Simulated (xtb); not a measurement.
CHCl2, charge +1, singlet, at a GFN2-xTB geometry of the parent state (a state made from the parent by changing its charge); GFN2-xTB run with xtb 6.7.1.

xtb was given this input:
```
$ xtb mol.xyz --gfn 2 --chrg 1 --uhf 0 --json

# file mol.xyz
4

C      0.14277263    -0.00896264     0.68359394
Cl    -0.04722300     1.45620990    -0.14607964
Cl    -0.05344861    -1.45182812    -0.18290682
H      0.85478161    -0.02071447     1.49120632
```

Q: Write the output that xtb gives for this input, abridged.

A: 
```
   ID    Z sym.   atoms
    1    6 C      1
    2   17 Cl     2, 3
    3    1 H      4

           -------------------------------------------------
          |                Calculation Setup                |
           -------------------------------------------------

           -------------------------------------------------
          |                 G F N 2 - x T B                 |
           -------------------------------------------------

          ...................................................
          :                      SETUP                      :
          :.................................................:
          :  # basis functions                  25          :
          :  # atomic orbitals                  23          :
          :  # shells                            9          :
          :  # electrons                        18          :
          :  max. iterations                   250          :
          :  Hamiltonian                  GFN2-xTB          :
          :  restarted?                      false          :
          :  GBSA solvation                  false          :
          :  PC potential                    false          :
          :  electronic temp.          300.0000000     K    :
          :  accuracy                    1.0000000          :
          :  -> integral cutoff          0.2500000E+02      :
          :  -> integral neglect         0.1000000E-07      :
          :  -> SCF convergence          0.1000000E-05 Eh   :
          :  -> wf. convergence          0.1000000E-03 e    :
          :  Broyden damping             0.4000000          :
          :  net charge                          1          :
          :  unpaired electrons                  0          :
          ...................................................

 iter      E             dE          RMSdq      gap      omega  full diag
   1    -11.1867155 -0.111867E+02  0.532E+00    1.74       0.0  T
   2    -11.1820458  0.466964E-02  0.460E+00    2.68       1.0  T
   3    -11.2230643 -0.410185E-01  0.226E+00    2.07       1.0  T
   4    -11.2251400 -0.207573E-02  0.460E-01    2.12       1.0  T
   5    -11.2252857 -0.145644E-03  0.282E-01    2.14       1.0  T
   6    -11.2253410 -0.553715E-04  0.187E-01    2.14       1.0  T
   7    -11.2253760 -0.349360E-04  0.213E-02    2.15       2.3  T
   8    -11.2253759  0.104129E-06  0.143E-02    2.15       3.5  T
   9    -11.2253762 -0.380837E-06  0.596E-03    2.15       8.4  T
  10    -11.2253763 -0.504824E-07  0.537E-04    2.15      93.2  T
  11    -11.2253763 -0.425548E-09  0.213E-04    2.15     235.0  T

   *** convergence criteria satisfied after 11 iterations ***

         :::::::::::::::::::::::::::::::::::::::::::::::::::::
         ::                     SUMMARY                     ::
         :::::::::::::::::::::::::::::::::::::::::::::::::::::
         :: total energy             -11.192082377436 Eh    ::
         :: gradient norm              0.079958894106 Eh/a0 ::
         :: HOMO-LUMO gap              2.148903361131 eV    ::
         ::.................................................::
         :: SCC energy               -11.225376223112 Eh    ::
         :: -> isotropic ES            0.134445445900 Eh    ::
         :: -> anisotropic ES         -0.013270260754 Eh    ::
         :: -> anisotropic XC         -0.003679936398 Eh    ::
         :: -> dispersion             -0.001772427432 Eh    ::
         :: repulsion energy           0.033293845676 Eh    ::
         :: add. restraining           0.000000000000 Eh    ::
         :: total charge               1.000000000000 e     ::
         :::::::::::::::::::::::::::::::::::::::::::::::::::::

           -------------------------------------------------
          |                Property Printout                |
           -------------------------------------------------

    * Orbital Energies and Occupations

         #    Occupation            Energy/Eh            Energy/eV
      -------------------------------------------------------------
         1        2.0000           -1.3028903             -35.4535
         2        2.0000           -1.2987468             -35.3407
         3        2.0000           -0.8880995             -24.1664
         4        2.0000           -0.8102575             -22.0482
         5        2.0000           -0.7997482             -21.7623
         6        2.0000           -0.7728579             -21.0305
         7        2.0000           -0.7060096             -19.2115
         8        2.0000           -0.6949306             -18.9100
         9        2.0000           -0.6936404             -18.8749 (HOMO)
        10                         -0.6146697             -16.7260 (LUMO)
        11                         -0.4275219             -11.6335
        12                         -0.3679303             -10.0119
        13                         -0.2609839              -7.1017
        14                         -0.2559461              -6.9646
        15                         -0.2537342              -6.9045
        16                         -0.2531120              -6.8875
        17                         -0.2529208              -6.8823
        18                         -0.2525106              -6.8712
        19                         -0.2522438              -6.8639
        20                         -0.2337942              -6.3619
       ...                                ...                  ...
        23                         -0.0124895              -0.3399
      -------------------------------------------------------------
                  HL-Gap            0.0789707 Eh            2.1489 eV
             Fermi-level           -0.6541551 Eh          -17.8005 eV

     #   Z          covCN         q      C6AA      α(0)
     1   6 C        2.710     0.140    24.922     8.172
     2  17 Cl       1.030     0.306    90.496    14.554
     3  17 Cl       1.030     0.306    90.496    14.554
     4   1 H        0.926     0.247     0.888     1.474

 Mol. C6AA /au·bohr⁶  :        622.811590
 Mol. C8AA /au·bohr⁸  :      23407.957940
 Mol. α(0) /au        :         38.753287

Wiberg/Mayer (AO) data.
largest (>0.10) Wiberg bond orders for each atom

 ---------------------------------------------------------------------------
     #   Z sym  total        # sym  WBO       # sym  WBO       # sym  WBO
 ---------------------------------------------------------------------------
     1   6 C    3.842 --     2 Cl   1.466     3 Cl   1.466     4 H    0.910
     2  17 Cl   1.739 --     1 C    1.466     3 Cl   0.259
     3  17 Cl   1.739 --     1 C    1.466     2 Cl   0.259
     4   1 H    0.939 --     1 C    0.910
 ---------------------------------------------------------------------------

Topologies differ in total number of bonds
Writing topology from bond orders to xtbtopo.mol

molecular dipole:
                 x           y           z       tot (Debye)
 q only:        0.379      -0.010       0.687
   full:        0.285      -0.004       0.255       0.972
molecular quadrupole (traceless):
                xx          xy          yy          xz          yz          zz
 q only:       -2.780      -0.010       3.167       1.788       0.041      -0.386
  q+dip:       -4.344      -0.006       6.230       2.278       0.098      -1.885
   full:       -3.924       0.005       6.294       1.352       0.107      -2.370

           -------------------------------------------------
          | TOTAL ENERGY              -11.192082377436 Eh   |
          | GRADIENT NORM               0.079958894106 Eh/α |
          | HOMO-LUMO GAP               2.148903361131 eV   |
           -------------------------------------------------

normal termination of xtb
```
